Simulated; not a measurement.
SbSI (Pnma, No. 62), treated with PBE-D4 (plane waves, PAW).

Settings: plane-wave cutoff 500 eV, scalar-relativistic PAW data made under PBE.

Computed at the level's own relaxed cell.

Question: Estimate the volume per atom that the calculation returns.

Answer: 
- volume per atom: 28.85 Å³/atom

Spin–orbit coupling is not included.

Static lattice: no zero-point or thermal effects.

Cost on a shared machine: very roughly 5 core-minutes.
